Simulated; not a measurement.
Program: an electronic-structure code.

The input (input.yaml):

```yaml
crystal:
  periodic: [false, false, false]
  atoms:
    - { symbol: B, position_ang: [0.0, 0.0, -2.0e-06] }
    - { symbol: H, position_ang: [0.0, 0.0, 1.206385] }
    - { symbol: H, position_ang: [1.044763, 0.0, -0.603192] }
    - { symbol: H, position_ang: [-1.044763, 0.0, -0.603192] }
basis:
  gaussian: { orbitals: def2-SVP }
hamiltonian:
  xc: pbe0
  dispersion: d4
md:
  timestep: 0.5
  n_steps: 25
  ensemble: nve
  temperature: 300.0
  initial_velocities: maxwell_boltzmann
  seed: 337908
  friction: 0.05
  temperature_schedule: [{ n_steps: 10, end_temperature: 100.0 }]
```

Command:

```bash
$ dft run input.yaml --threads 1 --pin off --max-ram 2048MiB --backend cpu --events-out ev --progress --plain --runs-dir out
```

**Question.** What happens when this is run?

**Answer.** The input was rejected before any iteration.

```
Error: invalid value for `md.friction`: only applies to ensemble: nvt_langevin or npt_langevin — drop it or switch ensemble
```

Cost: the PBE0-D4/def2-SVP dynamics run behind this (4 atoms in its input) lasted 0.05 s of wall time on one thread of AMD EPYC 7R43 (Zen 3). The host was shared with other jobs. The program was a development build.
